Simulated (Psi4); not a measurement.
# NH3S (SMILES NS) at UMP2/6-311+G(d,p) (density fitting, density fitting for correlation)

Wanted: a geometry optimisation of NH3S. 

Program for the calculation: Psi4 1.11.

**1. The molecule**

NH3S has 5 atoms, charge 0, and is taken as a singlet. SMILES: `NS`. The coordinates come from a GFN2-xTB relaxation. This is one conformer, not always the lowest. The run starts from this shape.

Bond lengths: N1–S2 1.719 Å, N1–H3 1.015 Å, N1–H4 1.015 Å, S2–H5 1.338 Å. Angles: N1–S2–H5 95.5°, S2–N1–H3 109.8°, S2–N1–H4 109.7°, H3–N1–H4 108.9°.

**2. A structure relaxation at UMP2/6-311+G(d,p) (density fitting, density fitting for correlation)**

The input, input.in:

```
memory 1600 MB

molecule molecule1 {
  N     -0.162760    -0.507400    -0.231700
  S      0.168270     0.954370     0.610330
  H      0.015040    -1.300690     0.375430
  H     -1.135990    -0.524720    -0.519210
  H      1.115440     1.378440    -0.234860
  no_reorient
  no_com
}

set reference uhf
set freeze_core true
set mp2_type df
set scf_type df
set geom_maxiter 50
set g_convergence cfour
set opt_coordinates both

result, w = opt("mp2/6-311+G**", return_wfn=True)
```

Command:

```bash
$ psi4 -n 1 input.in input.out
```

input.out:

```text
Psi4 1.11 release

gradient() will perform analytic gradient computation.
    For method 'MP2', SCF Algorithm Type (re)set to DISK_DF.

   => Loading Basis Set <=

    Name: 6-311+G**
    Role: ORBITAL
    Keyword: BASIS

         ---------------------------------------------------------
                                   SCF
                              UHF Reference
                        1 Threads,   1525 MiB Core
         ---------------------------------------------------------

  ==> Geometry <==

    Molecular point group: c1
    Full point group: C1

    Geometry (in Angstrom), charge = 0, multiplicity = 1:

       Center              X                  Y                   Z               Mass
    ------------   -----------------  -----------------  -----------------  -----------------
         N           -0.162760000000    -0.507400000000    -0.231700000000    14.003074004430
         S            0.168270000000     0.954370000000     0.610330000000    31.972071174400
         H            0.015040000000    -1.300690000000     0.375430000000     1.007825032230
         H           -1.135990000000    -0.524720000000    -0.519210000000     1.007825032230
         H            1.115440000000     1.378440000000    -0.234860000000     1.007825032230

  Running in c1 symmetry.

  Rotational constants: A =      4.39316  B =      0.32975  C =      0.32288 [cm^-1]
  Rotational constants: A = 131703.73277  B =   9885.67450  C =   9679.56769 [MHz]
  Nuclear repulsion =   57.857555781224306

  Charge       = 0
  Multiplicity = 1
  Electrons    = 26
  Nalpha       = 13
  Nbeta        = 13

  ==> Algorithm <==

  SCF Algorithm Type is DISK_DF.
  DIIS enabled.
  MOM disabled.
  Fractional occupation disabled.
  Guess Type is SAD.
  Energy threshold   = 1.00e-10
  Density threshold  = 1.00e-10
  Integral threshold = 1.00e-12

  ==> Primary Basis <==

  Basis Set: 6-311+G**
    Blend: 6-311+G**
    Number of shells: 36
    Number of basis functions: 70
    Number of Cartesian functions: 72
    Spherical Harmonics?: true
    Max angular momentum: 2

   => Loading Basis Set <=

    Name: (6-311+G** AUX)
    Role: JKFIT
    Keyword: DF_BASIS_SCF

  ==> Integral Setup <==

  ==> DiskDFJK: Density-Fitted J/K Matrices <==

    J tasked:                  Yes
    K tasked:                  Yes
    wK tasked:                  No
    Integrals threads:           1
    Memory [MiB]:             1144
    Algorithm:                Core
    Integral Cache:           SAVE
    Schwarz Cutoff:          1E-12
    Fitting Condition:       1E-10

   => Auxiliary Basis Set <=

  Basis Set: (6-311+G** AUX)
    Blend: HEAVY-AUG-CC-PVTZ-JKFIT
    Number of shells: 102
    Number of basis functions: 340
    Number of Cartesian functions: 416
    Spherical Harmonics?: true
    Max angular momentum: 4

  Minimum eigenvalue in the overlap matrix is 2.0867357626E-03.
  Reciprocal condition number of the overlap matrix is 3.1434728038E-04.
    Using symmetric orthogonalization.

  ==> Pre-Iterations <==

  SCF Guess: Superposition of Atomic Densities via on-the-fly atomic UHF (no occupation information).

   -------------------------
    Irrep   Nso     Nmo
   -------------------------
     A         70      70
   -------------------------
    Total      70      70
   -------------------------

  ==> Iterations <==

                           Total Energy        Delta E     RMS |[F,P]|

   @DF-UHF iter SAD:  -453.30166350547603   -4.53302e+02   0.00000e+00
   @DF-UHF iter   1:  -453.65609430808627   -3.54431e-01   5.64659e-03 ADIIS/DIIS
   @DF-UHF iter   2:  -453.71059071025576   -5.44964e-02   2.73746e-03 ADIIS/DIIS
   @DF-UHF iter   3:  -453.72504592321934   -1.44552e-02   5.88024e-04 ADIIS/DIIS
   @DF-UHF iter   4:  -453.72610363572272   -1.05771e-03   1.53903e-04 ADIIS/DIIS
   @DF-UHF iter   5:  -453.72620170455639   -9.80688e-05   2.73141e-05 DIIS
   @DF-UHF iter   6:  -453.72620605217008   -4.34761e-06   8.41957e-06 DIIS
   @DF-UHF iter   7:  -453.72620663895754   -5.86787e-07   2.74744e-06 DIIS
   @DF-UHF iter   8:  -453.72620672037044   -8.14129e-08   8.25792e-07 DIIS
   @DF-UHF iter   9:  -453.72620672741033   -7.03989e-09   1.98337e-07 DIIS
   @DF-UHF iter  10:  -453.72620672777998   -3.69653e-10   4.28059e-08 DIIS
   @DF-UHF iter  11:  -453.72620672779277   -1.27898e-11   7.24354e-09 DIIS
   @DF-UHF iter  12:  -453.72620672779340   -6.25278e-13   1.78938e-09 DIIS
   @DF-UHF iter  13:  -453.72620672779243    9.66338e-13   4.64356e-10 DIIS
   @DF-UHF iter  14:  -453.72620672779328   -8.52651e-13   1.27816e-10 DIIS
   @DF-UHF iter  15:  -453.72620672779379   -5.11591e-13   3.95171e-11 DIIS
  Energy and wave function converged.

  ==> Post-Iterations <==

   @Spin Contamination Metric:  -1.421085472E-14
   @S^2 Expected:                0.000000000E+00
   @S^2 Observed:               -1.421085472E-14
   @S   Expected:                0.000000000E+00
   @S   Observed:                0.000000000E+00

    Orbital Energies [Eh]
    ---------------------

    Alpha Occupied:

       1A    -91.979078     2A    -15.582861     3A     -8.979518
       4A     -6.661993     5A     -6.660575     6A     -6.658980
       7A     -1.195726     8A     -0.922111     9A     -0.678460
      10A     -0.590694    11A     -0.556462    12A     -0.408300
      13A     -0.370553

    Alpha Virtual:

      14A      0.066443    15A      0.080023    16A      0.097727
      17A      0.099233    18A      0.157386    19A      0.179512
      20A      0.190872    21A      0.207552    22A      0.223552
[... 15 lines of this table left out ...]
      68A     18.461943    69A     36.927807    70A    192.351462

    Beta Occupied:

[... 25 lines left out ...]
    Nuclear Repulsion Energy =             57.8575557812243062
[... 26 lines left out ...]
 Dipole X            :         -3.1331281            2.9243323           -0.2087958
[... 53 lines left out ...]
  E_CONVERGENCE                 => 1e-08           !
[... 51 lines left out ...]
  PCG_CONVERGENCE               => (empty)
[... 40 lines left out ...]
	For this residual convergence, default PCG convergence is:     1.00e-07
[... 35 lines left out ...]
	DF-SCS(N)-MP2 Total Energy (a.u.)  :  -453.86223639192661
[... 96 lines left out ...]
	   Step    Total Energy     Delta E     Max Force     RMS Force      Max Disp      RMS Disp   ~
[... 107 lines left out ...]
   @DF-UHF iter   1:  -453.72646038450239    5.18224e-03   4.53580e-05 DIIS
[... 3 lines left out ...]
   @DF-UHF iter   5:  -453.72646835640188   -2.77732e-08   4.74706e-07 DIIS
[... 3 lines left out ...]
   @DF-UHF iter   9:  -453.72646835844574   -1.30740e-12   3.26418e-09 DIIS
[... 3 lines left out ...]
  Energy and wave function converged.
[... 6 lines left out ...]
   @S   Expected:                0.000000000E+00
[... 13 lines left out ...]
    Nuclear Repulsion Energy =             57.7352274681702511
[... 26 lines left out ...]
 Dipole X            :         -3.2250606            3.0233548           -0.2017057
[... 53 lines left out ...]
  E_CONVERGENCE                 => 1e-08           !
[... 51 lines left out ...]
  PCG_CONVERGENCE               => (empty)
[... 40 lines left out ...]
	For this residual convergence, default PCG convergence is:     1.00e-07
[... 35 lines left out ...]
	DF-SCS(N)-MP2 Total Energy (a.u.)  :  -453.86242645016603
[... 96 lines left out ...]
	   Step    Total Energy     Delta E     Max Force     RMS Force      Max Disp      RMS Disp
[... 76 lines left out ...]
   @DF-UHF iter   1:  -453.72650501124099    9.30758e-04   1.68873e-05 DIIS
[... 3 lines left out ...]
   @DF-UHF iter   5:  -453.72650612282990   -3.77679e-09   1.72479e-07 DIIS
[... 3 lines left out ...]
   @DF-UHF iter   9:  -453.72650612314925   -1.13687e-13   1.28690e-09 DIIS
[... 6 lines left out ...]
   @Spin Contamination Metric:   1.065814104E-14
[... 3 lines left out ...]
   @S   Observed:                0.000000000E+00
[... 13 lines left out ...]
    One-Electron Energy =                -740.3372844895493472
[... 26 lines left out ...]
 Dipole Y            :        -21.8234094           21.5135012           -0.3099082
[... 69 lines left out ...]
  LS_THC_WEIGHTS_TOLERANCE      => (empty)
[... 57 lines left out ...]
  RMS_MOGRAD_CONVERGENCE        => (empty)
[... 18 lines left out ...]
	For this energy convergence, default residual convergence is:     3.16e-07
[... 36 lines left out ...]
	DF-MP2 Total Energy (a.u.)         :  -454.05157630547336
[... 96 lines left out ...]
	  Convergence Criteria              o             o    1.00e-04 *             o             o
[... 75 lines left out ...]
   @DF-UHF iter   2:  -453.72651351183902   -1.16653e-07   2.74373e-06 DIIS
[... 3 lines left out ...]
   @DF-UHF iter   6:  -453.72651353904268   -5.12159e-11   2.45140e-08 DIIS
[... 3 lines left out ...]
   @DF-UHF iter  10:  -453.72651353904854    7.38964e-13   1.10577e-10 DIIS
[... 6 lines left out ...]
   @S^2 Expected:                0.000000000E+00
[... 39 lines left out ...]
    Final Occupation by Irrep:
[... 12 lines left out ...]
    Two-Electron Energy =                 228.9291275681594300
[... 26 lines left out ...]
 Dipole Z            :        -14.7380928           14.7241248           -0.0139679
[... 70 lines left out ...]
  MAX_MOGRAD_CONVERGENCE        => (empty)
[... 56 lines left out ...]
  R_CONVERGENCE                 => (empty)
[... 15 lines left out ...]
	Warning: cc_lambda option is changed to TRUE
	For this residual convergence, default PCG convergence is:     1.00e-07
	For this energy convergence, default residual convergence is:     3.16e-07

 ==============================================================================
 ==============================================================================
 ==============================================================================

                       DF-MP2

 ==============================================================================
 ==============================================================================
 ==============================================================================

	MO spaces...

	 FC   AOCC   BOCC  AVIR   BVIR   FV
	------------------------------------------
	  6     7     7    57     57     0
	Reading DF integrals from disk ...
	Number of basis functions in the DF-HF basis: 340
	Number of basis functions in the DF-CC basis: 343

	Minimum required memory for amplitudes:      3.64 MB

	Computing DF-MP2 energy using SCF MOs (Canonical DF-MP2)...
	=======================================================================
	Nuclear Repulsion Energy (a.u.)    :    57.69490509270589
	DF-HF Energy (a.u.)                :  -453.72651353904865
	REF Energy (a.u.)                  :  -453.72651353904865
	Alpha-Alpha Contribution (a.u.)    :    -0.03862110313913
	Alpha-Beta Contribution (a.u.)     :    -0.24782257578590
	Beta-Beta Contribution (a.u.)      :    -0.03862110313913
	Scaled_SS Correlation Energy (a.u.):    -0.02574740209275
	Scaled_OS Correlation Energy (a.u.):    -0.29738709094308
	DF-SCS-MP2 Total Energy (a.u.)     :  -454.04964803208446
	DF-SOS-MP2 Total Energy (a.u.)     :  -454.04868288757035
	DF-SCS(N)-MP2 Total Energy (a.u.)  :  -453.86245982209840
	DF-MP2 Correlation Energy (a.u.)   :    -0.32506478206415
	DF-MP2 Total Energy (a.u.)         :  -454.05157832111280
	=======================================================================

	Computing unrelaxed response density matrices...

	Forming independent-pairs...
	Number of alpha independent-pairs:741
	Number of beta independent-pairs :741
	Computing the generalized Fock matrix (GFM)...
	Computing the orbital gradient...
	Forming effective orbital gradient...
	Solving orbital Z-vector equations...

	            PCG Solver
	   ------------------------------
	Iter     RMS Z Vector        RMS Residual
	----    ---------------    ---------------
	  1         4.50e-04         3.72e-04
	  2         1.13e-04         8.51e-05
	  3         4.02e-05         3.78e-05
[... 4 lines of this table left out ...]
	  8         8.01e-08         6.67e-08

	Computing the relaxed PDMs and GFM...

	total time  =          1 seconds =       0.02 minutes

	Forming Gamma^tilde...
	Backtransforming OPDM, TPDM, and GFM to the AO basis...

	total time  =          0 seconds =       0.00 minutes
    Molecular point group: c1
    Full point group: C1

    Geometry (in Bohr), charge = 0, multiplicity = 1:

       Center              X                  Y                   Z
    ------------   -----------------  -----------------  -----------------
         N           -0.322786646064    -0.961867741780    -0.420718994316
         S            0.332014704513     1.819335519473     1.149897179515
         H            0.021451745309    -2.473383622630     0.699635303599
         H           -2.148729371746    -1.009098491664    -0.988258191023
         H            2.118049567988     2.625014336595    -0.440574195057

  -Total gradient:
     Atom            X                  Y                   Z
    ------   -----------------  -----------------  -----------------
       1        0.000025838825    -0.000332845490    -0.000334320027
       2        0.000064463418     0.000325299275     0.000176590101
       3       -0.000041307464     0.000030696014     0.000043854870
       4       -0.000025846325     0.000001650793     0.000079330815
       5       -0.000023148455    -0.000024800593     0.000034544241

    			-----------------------------------------

    			 OPTKING 3.0: for geometry optimizations

    			        with contributions from

    			-----------------------------------------

	                            ===> Fragment 1 <==

	 Z (Atomic Numbers)          Masses                          Geom
	       7.000000            14.003074         -0.32278665 -0.96186774 -0.42071899
	      16.000000            31.972071          0.33201470  1.81933552  1.14989718
	       1.000000             1.007825          0.02145175 -2.47338362  0.69963530
	       1.000000             1.007825         -2.14872937 -1.00909849 -0.98825819
	       1.000000             1.007825          2.11804957  2.62501434 -0.44057420

	 - Coordinate -           - BOHR/RAD -       - ANG/DEG -
	 R(1,2)           =         3.260474           1.725369
	 R(1,3)           =         1.912688           1.012151
	 R(1,4)           =         1.912694           1.012154
[... 21 lines of this table left out ...]
	 Z(5)             =        -0.440574          -0.233142

	        --- Internal Coordinate Step in ANG or DEG, aJ/ANG or AJ/DEG ---
	-------------------------------------------------------------------------------
	           Coordinate      Previous         Force          Change          New
	           ----------      --------        ------          ------        ------
	               R(1,2)       1.72537       -0.00196       -0.00094       1.72443
	               R(1,3)       1.01215        0.00008        0.00001       1.01216
	               R(1,4)       1.01215        0.00007        0.00002       1.01217
[... 21 lines of this table left out ...]
	                 Z(5)      -0.23314       -0.00016       -0.00022      -0.23336
	-------------------------------------------------------------------------------

	                                 ==> Convergence Check <==

	Measures of convergence in internal coordinates in au.

	Criteria marked as inactive (o), active & met (*), and active & unmet ( ).

	----------------------------------------------------------------------------------------------
	   Step    Total Energy     Delta E     Max Force     RMS Force      Max Disp      RMS Disp
	----------------------------------------------------------------------------------------------
	  Convergence Criteria              o             o    1.00e-04 *             o             o
	----------------------------------------------------------------------------------------------
	     4    -454.05157832   -2.02e-06 o    2.38e-04 o    6.72e-05 *    1.92e-03 o    8.94e-04 o  ~
	----------------------------------------------------------------------------------------------

Next Geometry in Ang
	Fragment 1 (Ang)

	    N  -0.1712472498  -0.5085930337  -0.2216185964
	    S   0.1757765921   0.9625429523   0.6084271949
	    H   0.0115156251  -1.3092288309   0.3700345774
	    H  -1.1370185897  -0.5340793337  -0.5234883292
	    H   1.1209736223   1.3893582460  -0.2333648468

    Final optimized geometry and variables:
    Molecular point group: c1
    Full point group: C1

    Geometry (in Angstrom), charge = 0, multiplicity = 1:

    N           -0.170811337006    -0.508998488629    -0.222634903888
    S            0.175694615235     0.962750895468     0.608499382013
    H            0.011351774746    -1.308858246340     0.370231058445
    H           -1.137058615425    -0.533991925110    -0.522963712947
    H            1.120823562449     1.389097764608    -0.233141823634

    Psi4 run time: 0:00:06.77

[set-up sections that repeat, and orbital energies of the middle runs, are left out above]
```

On the terminal:

```text
Optimizer: Optimization complete!
```

Run time: 7.5 s. Hardware: 1 thread of INTEL XEON PLATINUM 8581C at 2.30GHz (Emerald Rapids), shared host; peak memory 0.67 GiB.

Step by step:

```csv
step,energy from the first frame kept (eV),largest force (eV/Å)
0,0.0000,0.3173
1,-0.0037,0.0627
2,-0.0041,0.0435
3,-0.0042,0.0243
```

After the run. Bond lengths: N1–S2 1.725 Å, N1–H3 1.012 Å, N1–H4 1.012 Å, S2–H5 1.335 Å. Angles: N1–S2–H5 96.4°, S2–N1–H3 110.8°, S2–N1–H4 110.8°, H3–N1–H4 109.0°.

**3. Results**

At UMP2/6-311+G** (density fitting, density fitting for correlation), 6 core orbitals frozen:

| quantity | value |
| --- | --- |
| total energy at the end | -454.05158 Eh |
| HOMO energy (Hartree–Fock orbitals) | -10.10 eV |
| LUMO energy (Hartree–Fock orbitals) | 1.82 eV |
| HOMO–LUMO gap (Hartree–Fock orbitals) | 11.92 eV |
| correlation energy (6 core orbitals frozen) | -325.1 mEh |

At the final geometry: Bond lengths: N1–S2 1.725 Å, N1–H3 1.012 Å, N1–H4 1.012 Å, S2–H5 1.335 Å. Angles: N1–S2–H5 96.4°, S2–N1–H3 110.8°, S2–N1–H4 110.8°, H3–N1–H4 109.0°. The optimisation took 4 steps and changed the energy by -0.004 eV.
